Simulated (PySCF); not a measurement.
Compound: C₅H₇N.
Atom-mapped SMILES: `[CH3:1][n:2]1[cH:3][cH:4][cH:5][cH:6]1` (hydrogens: H7, H8, H9 on C1; H10 on C3; H11 on C4; H12 on C5; H13 on C6)

The closed-shell ground state was solved at several levels (PySCF, density fitting, gas phase, non-relativistic). Geometry: PBE0-D3(BJ)/def2-SVP; no solvent, vibrations or thermal averaging.

```tsv
level	basis functions	HOMO (eV)	LUMO (eV)	gap (eV)	dipole (D)
B97-2/pcSseg-1	137	-5.77	0.91	6.68	2.25
CAM-B3LYP/pcSseg-1	137	-7.27	2.07	9.34	2.27
wB97X-D/pcSseg-1	137	-7.84	2.74	10.58	2.30
BHandHLYP/pcSseg-1	137	-6.84	1.99	8.83	2.24
```

Question: Estimate the row for LC-wPBE/pcSseg-1, a basis of 137 functions; the other rows only guide the guess.

Answer: HOMO -8.63 eV, LUMO 3.17 eV, gap 11.80 eV, dipole 2.35 D.

Question: Over all these levels, which gives the widest orbital gap and which the narrowest?

Answer: LC-wPBE/pcSseg-1 (range-separated hybrid) has the widest, 11.80 eV, and B97-2/pcSseg-1 (global hybrid, 21 % exact exchange) the narrowest, 6.68 eV. From the narrowest to the widest the HOMO moves by -2.86 eV and the LUMO by +2.26 eV.

Question: How far do the dipole and the HOMO energy spread over the levels?

Answer: The dipole runs from 2.24 to 2.35 D (mean 2.28 D) and the HOMO from -8.63 to -5.77 eV.

Wall-clock times with 13 atoms in the input: B97-2/pcSseg-1 NMR shielding, 8.6 s; BHandHLYP/pcSseg-1 NMR shielding, 8.6 s; wB97X-D/pcSseg-1 NMR shielding, 11 s; CAM-B3LYP/pcSseg-1 NMR shielding, 12 s; LC-wPBE/pcSseg-1 NMR shielding, 19 s. They ran on one thread of Arm Neoverse V1. Each time covers all that its run computed. The hosts were shared with other jobs.
